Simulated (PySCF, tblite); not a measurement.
# N3H10+, an ion with solvent molecules as drawn: NMR shifts, interaction energy, spin-spin couplings and core binding energies, part 2 of 4

tblite 0.8.0 and PySCF 2.14.0. Atoms count from 0, parts from 1. Earlier steps stand in the parts before.

## Step 5: Counterpoise and decomposition: wB97M-D3(BJ)/def2-TZVPD

Job settings and geometry (Å):

```
{"job": {"kind": "inter", "xc": "wB97M-D3(BJ)", "basis": "def2-TZVPD", "pairs": true}, "charge": 1, "multiplicity": 1, "parts": [{"atoms": "0-4", "charge": 1, "multiplicity": 1}, {"atoms": "5-8", "charge": 0, "multiplicity": 1}, {"atoms": "9-12", "charge": 0, "multiplicity": 1}]}
N     -0.161432     0.282423     0.030564
H     -1.010853    -0.260070     0.155837
H     -0.460859     1.220361    -0.219239
H      0.265470     0.358190     0.948862
H      0.878814    -0.392463    -1.132035
N      1.535416    -0.826895    -1.871594
H      2.306141    -0.189972    -2.058667
H      1.022676    -0.964409    -2.739314
H      1.924148    -1.773511    -1.531101
N      2.530318    -3.273737    -0.993982
H      3.164623    -3.694628    -1.666630
H      1.797408    -3.957949    -0.831747
H      3.049135    -3.202689    -0.123705
```

Level: wB97M-D3(BJ)/def2-TZVPD interaction energy, counterpoise and uncorrected, gas phase.

The program printed:

```text
part 1, own basis, geometry of the cluster
coarse grid: 15008 points
cycle   1  E = -56.7936451629  dE =  9.813e-02  |g| = 1.898e-01  |ddm| = 1.169e+00
cycle   2  E = -56.8058909982  dE = -1.225e-02  |g| = 1.147e-01  |ddm| = 2.222e-01
cycle   3  E = -56.8081689956  dE = -2.278e-03  |g| = 5.086e-02  |ddm| = 6.995e-02
cycle   4  E = -56.8087207521  dE = -5.518e-04  |g| = 2.088e-03  |ddm| = 2.296e-02
cycle   5  E = -56.8087231151  dE = -2.363e-06  |g| = 4.682e-04  |ddm| = 5.360e-03
final grid: 32480 points
cycle   6  E = -56.8087161939  dE = -8.660e-08  |g| = 3.446e-04  |ddm| = 1.101e-03
cycle   7  E = -56.8087161965  dE = -2.579e-09  |g| = 3.813e-04  |ddm| = 3.519e-04
cycle   8  E = -56.8087162247  dE = -2.819e-08  |g| = 2.056e-05  |ddm| = 1.536e-04
cycle   9  E = -56.8087162250  dE = -3.022e-10  |g| = 1.849e-06  |ddm| = 5.324e-05
converged SCF energy = -56.8087162250

part 2, own basis, geometry of the cluster
coarse grid: 12536 points
cycle   1  E = -56.5670994229  dE = -1.765e-01  |g| = 2.913e-01  |ddm| = 1.079e+00
cycle   2  E = -56.5748434851  dE = -7.744e-03  |g| = 2.650e-01  |ddm| = 2.590e-01
cycle   3  E = -56.5882221282  dE = -1.338e-02  |g| = 2.143e-02  |ddm| = 1.088e-01
cycle   4  E = -56.5883309394  dE = -1.088e-04  |g| = 5.215e-03  |ddm| = 1.719e-02
cycle   5  E = -56.5883422447  dE = -1.131e-05  |g| = 7.696e-04  |ddm| = 8.695e-03
cycle   6  E = -56.5883427037  dE = -4.590e-07  |g| = 1.146e-04  |ddm| = 3.262e-03
final grid: 27112 points
cycle   7  E = -56.5883325981  dE = -1.865e-08  |g| = 6.286e-05  |ddm| = 9.416e-04
cycle   8  E = -56.5883326005  dE = -2.323e-09  |g| = 4.869e-05  |ddm| = 3.207e-04
cycle   9  E = -56.5883326011  dE = -6.207e-10  |g| = 1.367e-05  |ddm| = 6.626e-05
converged SCF energy = -56.5883326011

part 3, own basis, geometry of the cluster
coarse grid: 12536 points
cycle   1  E = -56.5691803351  dE = -1.274e-01  |g| = 3.032e-01  |ddm| = 1.088e+00
cycle   2  E = -56.5778943233  dE = -8.714e-03  |g| = 2.720e-01  |ddm| = 2.691e-01
cycle   3  E = -56.5918592497  dE = -1.396e-02  |g| = 2.164e-02  |ddm| = 1.123e-01
cycle   4  E = -56.5919664121  dE = -1.072e-04  |g| = 5.207e-03  |ddm| = 1.739e-02
cycle   5  E = -56.5919774726  dE = -1.106e-05  |g| = 7.105e-04  |ddm| = 8.708e-03
cycle   6  E = -56.5919778671  dE = -3.944e-07  |g| = 1.101e-04  |ddm| = 3.123e-03
final grid: 27112 points
cycle   7  E = -56.5919572593  dE = -1.605e-08  |g| = 6.168e-05  |ddm| = 8.358e-04
cycle   8  E = -56.5919572613  dE = -2.056e-09  |g| = 4.913e-05  |ddm| = 2.575e-04
cycle   9  E = -56.5919572620  dE = -6.123e-10  |g| = 1.247e-05  |ddm| = 5.261e-05
converged SCF energy = -56.5919572620

part 1, own basis, relaxed alone
coarse grid: 15008 points
cycle   1  E = -56.9071245385  dE =  2.725e-01  |g| = 2.291e-01  |ddm| = 1.194e+00
cycle   2  E = -56.9210166391  dE = -1.389e-02  |g| = 1.591e-01  |ddm| = 2.212e-01
cycle   3  E = -56.9253387398  dE = -4.322e-03  |g| = 2.646e-02  |ddm| = 7.740e-02
cycle   4  E = -56.9254987526  dE = -1.600e-04  |g| = 2.285e-03  |ddm| = 1.470e-02
cycle   5  E = -56.9255002802  dE = -1.528e-06  |g| = 2.195e-04  |ddm| = 4.344e-03
final grid: 32480 points
cycle   6  E = -56.9254909557  dE = -2.832e-08  |g| = 9.243e-05  |ddm| = 8.144e-04
cycle   7  E = -56.9254909577  dE = -2.034e-09  |g| = 7.334e-05  |ddm| = 1.747e-04
cycle   8  E = -56.9254909587  dE = -9.329e-10  |g| = 8.479e-06  |ddm| = 4.243e-05
converged SCF energy = -56.9254909587

part 2, own basis, relaxed alone
coarse grid: 12536 points
cycle   1  E = -56.5692168515  dE = -1.226e-01  |g| = 3.041e-01  |ddm| = 1.090e+00
cycle   2  E = -56.5778710810  dE = -8.654e-03  |g| = 2.729e-01  |ddm| = 2.690e-01
cycle   3  E = -56.5919042247  dE = -1.403e-02  |g| = 2.117e-02  |ddm| = 1.120e-01
cycle   4  E = -56.5920092077  dE = -1.050e-04  |g| = 5.191e-03  |ddm| = 1.728e-02
cycle   5  E = -56.5920203247  dE = -1.112e-05  |g| = 7.291e-04  |ddm| = 8.709e-03
cycle   6  E = -56.5920207357  dE = -4.110e-07  |g| = 1.108e-04  |ddm| = 3.163e-03
final grid: 27112 points
cycle   7  E = -56.5920092427  dE = -1.532e-08  |g| = 6.466e-05  |ddm| = 6.716e-04
cycle   8  E = -56.5920092447  dE = -1.962e-09  |g| = 5.270e-05  |ddm| = 2.163e-04
cycle   9  E = -56.5920092454  dE = -6.605e-10  |g| = 1.191e-05  |ddm| = 4.691e-05
converged SCF energy = -56.5920092454

part 3, own basis, relaxed alone: E = -56.5920092454 (as before)

cluster
final grid: 86696 points
cycle   1  E = -170.1628425748  dE = -2.478e-01  |g| = 1.893e-01  |ddm| = 1.460e+00
cycle   2  E = -170.1782994940  dE = -1.546e-02  |g| = 7.246e-02  |ddm| = 4.700e-01
cycle   3  E = -170.1799063686  dE = -1.607e-03  |g| = 3.178e-02  |ddm| = 1.587e-01
cycle   4  E = -170.1802273839  dE = -3.210e-04  |g| = 1.384e-02  |ddm| = 7.674e-02
cycle   5  E = -170.1802750831  dE = -4.770e-05  |g| = 1.360e-03  |ddm| = 2.905e-02
cycle   6  E = -170.1802757504  dE = -6.673e-07  |g| = 7.937e-04  |ddm| = 5.875e-03
cycle   7  E = -170.1802759012  dE = -1.508e-07  |g| = 1.287e-04  |ddm| = 1.296e-03
cycle   8  E = -170.1802759097  dE = -8.478e-09  |g| = 3.184e-05  |ddm| = 4.389e-04
cycle   9  E = -170.1802759105  dE = -8.784e-10  |g| = 1.919e-05  |ddm| = 2.230e-04
converged SCF energy = -170.1802759105

part 1 in the basis of the cluster
final grid: 86696 points
cycle   1  E = -56.8088440024  dE = -1.394e-04  |g| = 2.067e-03  |ddm| = 5.389e-01
cycle   2  E = -56.8088456881  dE = -1.686e-06  |g| = 2.955e-04  |ddm| = 7.120e-02
cycle   3  E = -56.8088457260  dE = -3.792e-08  |g| = 1.214e-04  |ddm| = 9.514e-03
cycle   4  E = -56.8088457289  dE = -2.871e-09  |g| = 3.318e-05  |ddm| = 1.220e-04
cycle   5  E = -56.8088457291  dE = -2.392e-10  |g| = 1.504e-06  |ddm| = 9.529e-05
converged SCF energy = -56.8088457291

part 2 in the basis of the cluster
final grid: 86696 points
cycle   1  E = -56.5887806279  dE = -4.532e-04  |g| = 4.888e-03  |ddm| = 1.482e+00
cycle   2  E = -56.5887986939  dE = -1.807e-05  |g| = 1.244e-03  |ddm| = 2.777e-01
cycle   3  E = -56.5887998320  dE = -1.138e-06  |g| = 9.468e-04  |ddm| = 5.364e-02
cycle   4  E = -56.5888000227  dE = -1.907e-07  |g| = 7.460e-05  |ddm| = 3.875e-03
cycle   5  E = -56.5888000292  dE = -6.521e-09  |g| = 1.205e-05  |ddm| = 2.755e-03
cycle   6  E = -56.5888000294  dE = -1.311e-10  |g| = 3.120e-06  |ddm| = 1.692e-04
converged SCF energy = -56.5888000294

part 3 in the basis of the cluster
final grid: 86696 points
cycle   1  E = -56.5922972121  dE = -3.422e-04  |g| = 4.362e-03  |ddm| = 6.158e-01
cycle   2  E = -56.5923122337  dE = -1.502e-05  |g| = 1.114e-03  |ddm| = 1.303e-01
cycle   3  E = -56.5923131913  dE = -9.575e-07  |g| = 8.101e-04  |ddm| = 3.568e-02
cycle   4  E = -56.5923133296  dE = -1.384e-07  |g| = 6.351e-05  |ddm| = 3.452e-03
cycle   5  E = -56.5923133342  dE = -4.607e-09  |g| = 9.354e-06  |ddm| = 1.517e-03
cycle   6  E = -56.5923133343  dE = -7.950e-11  |g| = 2.115e-06  |ddm| = 5.564e-05
converged SCF energy = -56.5923133343

parts 1 and 2 in the basis of the cluster
final grid: 86696 points
cycle   1  E = -113.5419058203  dE = -2.149e-01  |g| = 1.798e-01  |ddm| = 1.244e+00
cycle   2  E = -113.5541769909  dE = -1.227e-02  |g| = 7.594e-02  |ddm| = 3.559e-01
cycle   3  E = -113.5556148429  dE = -1.438e-03  |g| = 3.174e-02  |ddm| = 1.257e-01
cycle   4  E = -113.5559055216  dE = -2.907e-04  |g| = 1.052e-02  |ddm| = 6.211e-02
cycle   5  E = -113.5559368001  dE = -3.128e-05  |g| = 1.367e-03  |ddm| = 2.644e-02
cycle   6  E = -113.5559372424  dE = -4.423e-07  |g| = 7.471e-04  |ddm| = 4.325e-03
cycle   7  E = -113.5559373635  dE = -1.211e-07  |g| = 6.696e-05  |ddm| = 1.493e-03
cycle   8  E = -113.5559373652  dE = -1.732e-09  |g| = 1.106e-05  |ddm| = 2.780e-04
cycle   9  E = -113.5559373653  dE = -6.537e-11  |g| = 1.803e-06  |ddm| = 9.017e-05
converged SCF energy = -113.5559373653

parts 1 and 3 in the basis of the cluster
final grid: 86696 points
cycle   1  E = -113.4161559971  dE = -3.654e-03  |g| = 2.448e-02  |ddm| = 7.916e-01
cycle   2  E = -113.4169512259  dE = -7.952e-04  |g| = 1.778e-02  |ddm| = 1.460e-01
cycle   3  E = -113.4171630762  dE = -2.119e-04  |g| = 8.030e-03  |ddm| = 2.571e-02
cycle   4  E = -113.4173354006  dE = -1.723e-04  |g| = 4.023e-03  |ddm| = 3.952e-02
cycle   5  E = -113.4173642030  dE = -2.880e-05  |g| = 8.664e-04  |ddm| = 1.798e-02
cycle   6  E = -113.4173652140  dE = -1.011e-06  |g| = 5.333e-04  |ddm| = 7.021e-03
cycle   7  E = -113.4173652797  dE = -6.571e-08  |g| = 9.514e-05  |ddm| = 4.357e-04
cycle   8  E = -113.4173652946  dE = -1.489e-08  |g| = 3.744e-05  |ddm| = 5.439e-04
cycle   9  E = -113.4173652956  dE = -1.030e-09  |g| = 5.914e-06  |ddm| = 1.559e-04
cycle  10  E = -113.4173652956  dE = -4.053e-11  |g| = 1.544e-06  |ddm| = 5.574e-05
converged SCF energy = -113.4173652956

parts 2 and 3 in the basis of the cluster
final grid: 86696 points
cycle   1  E = -113.1768519620  dE = -1.611e-02  |g| = 4.922e-02  |ddm| = 1.725e+00
cycle   2  E = -113.1778729104  dE = -1.021e-03  |g| = 2.807e-02  |ddm| = 3.299e-01
cycle   3  E = -113.1780543484  dE = -1.814e-04  |g| = 1.141e-02  |ddm| = 9.078e-02
cycle   4  E = -113.1780980055  dE = -4.366e-05  |g| = 1.142e-03  |ddm| = 4.629e-02
cycle   5  E = -113.1780987491  dE = -7.436e-07  |g| = 5.164e-04  |ddm| = 8.059e-03
cycle   6  E = -113.1780988290  dE = -7.989e-08  |g| = 2.414e-04  |ddm| = 2.376e-03
cycle   7  E = -113.1780988462  dE = -1.720e-08  |g| = 2.138e-05  |ddm| = 9.510e-04
cycle   8  E = -113.1780988467  dE = -4.779e-10  |g| = 4.003e-06  |ddm| = 3.204e-04
converged SCF energy = -113.1780988467

Interaction energy (kcal/mol)
  counterpoise     -121.735
  uncorrected      -122.345
  dispersion part    -2.309
  deformation        75.458
  binding           -46.278

Decomposition of the uncorrected value (kcal/mol)
  electrostatic     -84.513
  Pauli             130.889
  orbital          -166.411
  dispersion         -2.309

Charge of each part in the cluster: 0.644 0.239 0.116

Pairs (kcal/mol): 1-2 -100.362, 1-3 -10.406, 2-3 0.798
  two-body sum -109.970, many-body rest -11.765
```

It took 2.2 min on 1 thread of Arm Neoverse N1, shared host; peak memory 0.78 GiB.

Contacts at this geometry (a selection, picked against the atoms' radii; other short pairs can be missing):

```
  atoms  distance (Å)  kind (by distance and angle)  angle (°)
H4···N5          1.08              bonding distance          –
H8···N9          1.71                 hydrogen bond        180
```

The decomposition goes in steps from the parts' own densities: electrostatics between them unchanged, then the rise on making their orbitals orthogonal (called Pauli here; it holds the exchange-correlation between the parts too, so it can be small or negative at long range), then orbital relaxation, then the dispersion term. Charges of the parts share the cluster's density out in proportion to the parts' own densities.

The SCF energies in the log hold no dispersion term; the tabulated energies do.

The parts:

```
part  SMILES  deformation (kcal/mol)  HOMO alone (eV)  charge in the cluster (e)
   1  [NH4+]                   73.11           -25.33                      0.644
   2       N                    2.31           -10.27                      0.239
   3       N                    0.03           -10.27                      0.116
```

At this geometry H4 has moved to N5 of another part (1.08 Å), so this energy is mostly that of cutting a chemical bond between strained fragments, not an intermolecular interaction.

## Step 6: Interaction energy: PBE0-D3(BJ)/def2-TZVPD

Same as in step 5 but for these lines:

```diff
@@ -1,2 +1,2 @@
-{"job": {"kind": "inter", "xc": "wB97M-D3(BJ)", "basis": "def2-TZVPD", "pairs": true}, "charge": 1, "multiplicity": 1, "parts": [{"atoms": "0-4", "charge": 1, "multiplicity": 1}, {"atoms": "5-8", "charge": 0, "multiplicity": 1}, {"atoms": "9-12", "charge": 0, "multiplicity": 1}]}
+{"job": {"kind": "inter", "xc": "PBE0", "basis": "def2-TZVPD", "disp": "d3bj"}, "charge": 1, "multiplicity": 1, "parts": [{"atoms": "0-4", "charge": 1, "multiplicity": 1}, {"atoms": "5-8", "charge": 0, "multiplicity": 1}, {"atoms": "9-12", "charge": 0, "multiplicity": 1}]}
 N     -0.161432     0.282423     0.030564
```

Level: PBE0-D3(BJ)/def2-TZVPD interaction energy, counterpoise and uncorrected, gas phase.

The program printed:

```text
part 1, own basis, geometry of the cluster
coarse grid: 3544 points
cycle   1  E = -56.7316782412  dE =  1.356e-01  |g| = 1.462e-01  |ddm| = 1.177e+00
cycle   2  E = -56.7366706607  dE = -4.992e-03  |g| = 1.466e-01  |ddm| = 2.683e-01
cycle   3  E = -56.7418724914  dE = -5.202e-03  |g| = 6.254e-02  |ddm| = 1.033e-01
cycle   4  E = -56.7426675082  dE = -7.950e-04  |g| = 7.244e-03  |ddm| = 2.507e-02
cycle   5  E = -56.7426915074  dE = -2.400e-05  |g| = 7.648e-04  |ddm| = 6.486e-03
cycle   6  E = -56.7426916133  dE = -1.059e-07  |g| = 2.272e-04  |ddm| = 4.323e-04
final grid: 32480 points
cycle   7  E = -56.7365859032  dE = -9.797e-06  |g| = 7.117e-03  |ddm| = 1.605e-02
cycle   8  E = -56.7365656685  dE =  2.023e-05  |g| = 1.179e-02  |ddm| = 8.107e-03
cycle   9  E = -56.7365966524  dE = -3.098e-05  |g| = 1.979e-04  |ddm| = 5.347e-03
cycle  10  E = -56.7365966659  dE = -1.350e-08  |g| = 5.307e-05  |ddm| = 1.783e-04
cycle  11  E = -56.7365966669  dE = -9.510e-10  |g| = 5.630e-06  |ddm| = 3.985e-05
converged SCF energy = -56.7365966669

part 2, own basis, geometry of the cluster
coarse grid: 2928 points
cycle   1  E = -56.4872044786  dE = -1.328e-01  |g| = 3.586e-01  |ddm| = 1.092e+00
cycle   2  E = -56.4601108703  dE =  2.709e-02  |g| = 5.114e-01  |ddm| = 4.328e-01
cycle   3  E = -56.5163489808  dE = -5.624e-02  |g| = 1.670e-02  |ddm| = 2.435e-01
cycle   4  E = -56.5164039074  dE = -5.493e-05  |g| = 3.558e-03  |ddm| = 9.081e-03
cycle   5  E = -56.5164063846  dE = -2.477e-06  |g| = 3.232e-04  |ddm| = 2.183e-03
final grid: 27112 points
cycle   6  E = -56.5113427929  dE = -1.553e-05  |g| = 5.433e-03  |ddm| = 1.591e-02
cycle   7  E = -56.5113369942  dE =  5.799e-06  |g| = 7.676e-03  |ddm| = 5.857e-03
cycle   8  E = -56.5113488497  dE = -1.186e-05  |g| = 1.315e-04  |ddm| = 3.440e-03
cycle   9  E = -56.5113488537  dE = -3.930e-09  |g| = 3.772e-05  |ddm| = 9.838e-05
cycle  10  E = -56.5113488541  dE = -3.917e-10  |g| = 4.052e-06  |ddm| = 2.903e-05
converged SCF energy = -56.5113488541

part 3, own basis, geometry of the cluster
coarse grid: 2928 points
cycle   1  E = -56.4893972873  dE = -9.514e-02  |g| = 3.703e-01  |ddm| = 1.101e+00
cycle   2  E = -56.4629932731  dE =  2.640e-02  |g| = 5.176e-01  |ddm| = 4.450e-01
cycle   3  E = -56.5200673732  dE = -5.707e-02  |g| = 1.593e-02  |ddm| = 2.502e-01
cycle   4  E = -56.5201170027  dE = -4.963e-05  |g| = 3.331e-03  |ddm| = 8.680e-03
cycle   5  E = -56.5201191439  dE = -2.141e-06  |g| = 3.163e-04  |ddm| = 2.272e-03
final grid: 27112 points
cycle   6  E = -56.5150143516  dE = -1.124e-05  |g| = 5.646e-03  |ddm| = 1.814e-02
cycle   7  E = -56.5150088093  dE =  5.542e-06  |g| = 7.729e-03  |ddm| = 6.086e-03
cycle   8  E = -56.5150207128  dE = -1.190e-05  |g| = 1.378e-04  |ddm| = 3.501e-03
cycle   9  E = -56.5150207170  dE = -4.197e-09  |g| = 3.166e-05  |ddm| = 1.016e-04
cycle  10  E = -56.5150207173  dE = -2.761e-10  |g| = 3.470e-06  |ddm| = 2.480e-05
converged SCF energy = -56.5150207173

part 1, own basis, relaxed alone
coarse grid: 3544 points
cycle   1  E = -56.8557643406  dE =  2.358e-01  |g| = 1.268e-01  |ddm| = 1.202e+00
cycle   2  E = -56.8612419506  dE = -5.478e-03  |g| = 2.478e-02  |ddm| = 1.578e-01
cycle   3  E = -56.8612250410  dE =  1.691e-05  |g| = 2.825e-02  |ddm| = 3.444e-02
cycle   4  E = -56.8613729973  dE = -1.480e-04  |g| = 4.328e-04  |ddm| = 1.074e-02
cycle   5  E = -56.8613730360  dE = -3.869e-08  |g| = 4.048e-05  |ddm| = 2.572e-04
final grid: 32480 points
cycle   6  E = -56.8540326933  dE = -1.871e-05  |g| = 6.761e-03  |ddm| = 1.853e-02
cycle   7  E = -56.8540295364  dE =  3.157e-06  |g| = 7.976e-03  |ddm| = 5.645e-03
cycle   8  E = -56.8540413132  dE = -1.178e-05  |g| = 3.774e-05  |ddm| = 3.135e-03
cycle   9  E = -56.8540413134  dE = -2.560e-10  |g| = 4.226e-06  |ddm| = 3.932e-05
converged SCF energy = -56.8540413134

part 2, own basis, relaxed alone
coarse grid: 2928 points
cycle   1  E = -56.4889488834  dE = -9.091e-02  |g| = 3.727e-01  |ddm| = 1.103e+00
cycle   2  E = -56.4625337859  dE =  2.642e-02  |g| = 5.194e-01  |ddm| = 4.457e-01
cycle   3  E = -56.5198996833  dE = -5.737e-02  |g| = 1.562e-02  |ddm| = 2.499e-01
cycle   4  E = -56.5199473218  dE = -4.764e-05  |g| = 3.333e-03  |ddm| = 8.601e-03
cycle   5  E = -56.5199494634  dE = -2.142e-06  |g| = 3.234e-04  |ddm| = 2.241e-03
final grid: 27112 points
cycle   6  E = -56.5150471754  dE = -1.107e-05  |g| = 5.575e-03  |ddm| = 1.613e-02
cycle   7  E = -56.5150418617  dE =  5.314e-06  |g| = 7.603e-03  |ddm| = 6.015e-03
cycle   8  E = -56.5150533584  dE = -1.150e-05  |g| = 1.298e-04  |ddm| = 3.426e-03
cycle   9  E = -56.5150533622  dE = -3.749e-09  |g| = 3.163e-05  |ddm| = 9.926e-05
cycle  10  E = -56.5150533625  dE = -2.655e-10  |g| = 3.612e-06  |ddm| = 2.318e-05
converged SCF energy = -56.5150533625

part 3, own basis, relaxed alone: E = -56.5150533625 (as before)

cluster
final grid: 86696 points
cycle   1  E = -169.9465526318  dE = -2.497e-01  |g| = 2.256e-01  |ddm| = 1.679e+00
cycle   2  E = -169.9563718606  dE = -9.819e-03  |g| = 1.445e-01  |ddm| = 5.640e-01
cycle   3  E = -169.9609072698  dE = -4.535e-03  |g| = 4.050e-02  |ddm| = 1.515e-01
cycle   4  E = -169.9612098801  dE = -3.026e-04  |g| = 9.944e-03  |ddm| = 2.565e-02
cycle   5  E = -169.9612303921  dE = -2.051e-05  |g| = 2.153e-03  |ddm| = 1.357e-02
cycle   6  E = -169.9612312354  dE = -8.433e-07  |g| = 7.501e-04  |ddm| = 2.357e-03
cycle   7  E = -169.9612313441  dE = -1.087e-07  |g| = 9.054e-05  |ddm| = 5.903e-04
cycle   8  E = -169.9612313456  dE = -1.569e-09  |g| = 4.146e-05  |ddm| = 1.807e-04
cycle   9  E = -169.9612313460  dE = -3.238e-10  |g| = 8.266e-06  |ddm| = 2.841e-05
converged SCF energy = -169.9612313460

part 1 in the basis of the cluster
final grid: 86696 points
cycle   1  E = -56.7367483108  dE = -1.676e-04  |g| = 1.015e-03  |ddm| = 7.461e-01
cycle   2  E = -56.7367486385  dE = -3.277e-07  |g| = 7.574e-05  |ddm| = 4.217e-02
cycle   3  E = -56.7367486402  dE = -1.708e-09  |g| = 4.014e-05  |ddm| = 2.304e-03
cycle   4  E = -56.7367486405  dE = -3.041e-10  |g| = 1.417e-05  |ddm| = 2.710e-05
converged SCF energy = -56.7367486405

part 2 in the basis of the cluster
final grid: 86696 points
cycle   1  E = -56.5117561570  dE = -4.104e-04  |g| = 2.317e-03  |ddm| = 1.525e+00
cycle   2  E = -56.5117587090  dE = -2.552e-06  |g| = 1.659e-03  |ddm| = 1.219e-01
cycle   3  E = -56.5117591586  dE = -4.496e-07  |g| = 8.303e-04  |ddm| = 8.195e-03
cycle   4  E = -56.5117593025  dE = -1.439e-07  |g| = 2.431e-05  |ddm| = 3.519e-03
cycle   5  E = -56.5117593027  dE = -1.511e-10  |g| = 5.027e-06  |ddm| = 8.561e-05
converged SCF energy = -56.5117593027

part 3 in the basis of the cluster
final grid: 86696 points
cycle   1  E = -56.5153151040  dE = -2.960e-04  |g| = 1.940e-03  |ddm| = 6.361e-01
cycle   2  E = -56.5153171807  dE = -2.077e-06  |g| = 1.356e-03  |ddm| = 4.903e-02
cycle   3  E = -56.5153174823  dE = -3.015e-07  |g| = 6.803e-04  |ddm| = 3.335e-03
cycle   4  E = -56.5153175785  dE = -9.623e-08  |g| = 1.915e-05  |ddm| = 1.740e-03
cycle   5  E = -56.5153175786  dE = -9.670e-11  |g| = 4.237e-06  |ddm| = 4.285e-05
converged SCF energy = -56.5153175786

Interaction energy (kcal/mol)
  counterpoise     -125.331
  uncorrected      -125.883
  dispersion part    -1.457
  deformation        75.951
  binding           -49.380

Decomposition of the uncorrected value (kcal/mol)
  electrostatic     -85.186
  Pauli             126.691
  orbital          -165.931
  dispersion         -1.457

Charge of each part in the cluster: 0.642 0.238 0.120
```

Wall time 33 s (1 thread of Arm Neoverse N1, shared host); peak memory 0.73 GiB.

In short: -125.3 kcal/mol with counterpoise, basis-set superposition error 0.55.

At this geometry H4 has moved to N5 of another part (1.08 Å), so this energy is mostly that of cutting a chemical bond between strained fragments, not an intermolecular interaction.

(Part 2 of 4 ends here.)
